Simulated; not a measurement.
## Molecular dynamics of FH7Si2

The input (input.yaml):

```yaml
crystal:
  periodic: [false, false, false]
  atoms:
    - { symbol: Si, position_ang: [-0.1752, -0.8697, 0.1949] }
    - { symbol: F, position_ang: [1.6728, -0.6597, -0.5491] }
    - { symbol: H, position_ang: [-0.211, -2.0181, -0.6961] }
    - { symbol: H, position_ang: [-1.111, -1.2875, 1.264] }
    - { symbol: Si, position_ang: [-0.6824, 1.2768, -0.467] }
    - { symbol: H, position_ang: [1.7633, -0.8229, 0.6457] }
    - { symbol: H, position_ang: [1.2166, -0.9428, 1.4495] }
    - { symbol: H, position_ang: [-0.1943, 2.2806, 0.4847] }
    - { symbol: H, position_ang: [-0.1398, 1.6251, -1.7796] }
    - { symbol: H, position_ang: [-2.139, 1.4181, -0.5469] }
magnetization:
  spin_polarized: true
basis:
  gaussian: { orbitals: STO-3G }
hamiltonian:
  xc: blyp
  dispersion: d4
md:
  timestep: 0.5
  n_steps: 150
  ensemble: nve
  temperature: 100.0
  initial_velocities: maxwell_boltzmann
  seed: 581383
```

Command:

```bash
$ dft run input.yaml --threads 1 --pin off --max-ram 2048MiB --backend cpu --events-out ev --progress --plain --runs-dir out
```

It starts from a rough guess of a transition structure, not a stationary point.

Output, in part (step lines, the closing report, with atoms numbered from 0):

```
md step     0: t =     0.00 fs  T =   100.0 K  F+E_penalty+E_count = -18357.75694219 eV  E_kin = 0.103408 eV  conserved = -18357.65353420 eV  (24 SCF iters)
md step     1: t =     0.50 fs  T =   100.4 K  F+E_penalty+E_count = -18357.75716612 eV  E_kin = 0.103867 eV  conserved = -18357.65329903 eV  (21 SCF iters)
md step     2: t =     1.00 fs  T =   114.0 K  F+E_penalty+E_count = -18357.77108501 eV  E_kin = 0.117908 eV  conserved = -18357.65317686 eV  (21 SCF iters)
md step     3: t =     1.50 fs  T =   142.6 K  F+E_penalty+E_count = -18357.80064271 eV  E_kin = 0.147426 eV  conserved = -18357.65321657 eV  (21 SCF iters)
md step     4: t =     2.00 fs  T =   185.6 K  F+E_penalty+E_count = -18357.84529108 eV  E_kin = 0.191878 eV  conserved = -18357.65341291 eV  (23 SCF iters)
[... lines left out ...]
Total energy: -18358.90093655 eV, -674.6771653083 hartree
Atom 0 at    -0.862865    -0.907180     0.549593 Å, force    -0.326875    -1.949795    -1.834710 eV/Å
Atom 1 at     2.549939    -0.390403    -1.000401 Å, force     1.512549     2.026362    -0.837057 eV/Å
Atom 2 at    -0.251046    -1.953160    -0.386112 Å, force     0.070333     1.089260     1.250503 eV/Å
Atom 3 at    -2.215002    -1.465036     0.453386 Å, force    -0.115720     0.629311     0.327877 eV/Å
Atom 4 at    -0.575041     1.120192    -0.445135 Å, force     0.226434    -0.460994     0.810844 eV/Å
Atom 5 at     3.177646     0.421528    -1.345015 Å, force    -1.556275    -2.015818     0.854071 eV/Å
Atom 6 at    -0.453361    -1.074616     1.940252 Å, force     0.230709     0.143168    -0.184232 eV/Å
Atom 7 at     0.149963     1.883924     0.559301 Å, force     0.174293     0.298281    -0.326152 eV/Å
Atom 8 at     0.211015     0.931940    -1.658395 Å, force    -0.035138     0.230053     0.076629 eV/Å
Atom 9 at    -1.797863     1.840007    -0.727880 Å, force    -0.180309     0.010173    -0.137774 eV/Å
Dipole moment:     0.154934     0.267974    -0.063987 e Å
```

The steps, from the saved trajectory:

```
time (fs)  T (K)  potential energy less start (eV)  conserved less start (meV/atom)
      0.0    100                             0.000                             0.00
      2.5    240                            -0.145                            -0.02
      5.0    494                            -0.409                            -0.16
      7.5    778                            -0.704                            -0.24
     10.0    766                            -0.691                            -0.19
     12.5    844                            -0.770                            -0.10
     15.0   1122                            -1.059                            -0.27
     17.5    986                            -0.918                            -0.22
     20.0    897                            -0.824                             0.01
     22.5   1114                            -1.053                            -0.47
     25.0    824                            -0.745                             0.27
     27.5   1196                            -1.138                            -0.52
     30.0    965                            -0.894                             0.02
     32.5    994                            -0.927                            -0.20
     35.0   1155                            -1.093                            -0.22
     37.5   1084                            -1.018                            -0.03
     40.0   1226                            -1.167                            -0.28
     42.5   1175                            -1.114                            -0.17
     45.0   1063                            -0.997                            -0.19
     47.5   1164                            -1.101                            -0.08
     50.0   1250                            -1.193                            -0.40
     52.5   1049                            -0.980                             0.09
     55.0   1281                            -1.225                            -0.42
     57.5    967                            -0.896                             0.05
     60.0   1095                            -1.031                            -0.23
     62.5   1229                            -1.170                            -0.32
     65.0   1073                            -1.006                             0.05
     67.5   1249                            -1.191                            -0.28
     70.0   1121                            -1.057                            -0.12
     72.5   1089                            -1.024                            -0.19
     75.0   1204                            -1.144                            -0.21
```

The run went to its last step. The conserved energy stayed within 0.56 meV per atom of its start (net change -0.21 meV per atom), so the integration is sound. The system heated up, since it started high on the potential surface and ran downhill. A run of 0.075 ps of so small a system gives no equilibrium averages. The orbitals stay closed-shell, which can raise the energy where a bond breaks towards radicals; this wasn't checked here. Limits of this set-up: minimal basis.

The step under study would form Si1–H7, F2–H6 and break Si1–F2, H6–H7. These pairs go: Si1–H7 1.88 → 1.46 Å, F2–H6 1.21 → 1.08 Å, Si1–F2 2.00 → 3.78 Å, H6–H7 0.98 → 5.12 Å. In the last frame they stand as after the step (other bonds may differ from the relaxed reactants and products). It ends as FH + H6Si2. Pairs count as bonded within 1.25 times the sum of covalent radii (0.12 Å more for H–H).

Last frame:

```xyz
10
Properties=species:S:1:pos:R:3
Si -0.863 -0.907 0.550
F 2.550 -0.390 -1.000
H -0.251 -1.953 -0.386
H -2.215 -1.465 0.453
Si -0.575 1.120 -0.445
H 3.178 0.421 -1.345
H -0.453 -1.075 1.940
H 0.150 1.884 0.559
H 0.211 0.932 -1.658
H -1.798 1.840 -0.728
```

The run took 7.7 min on 1 thread of Arm Neoverse N1 (shared host), peak memory 0.1 GiB.
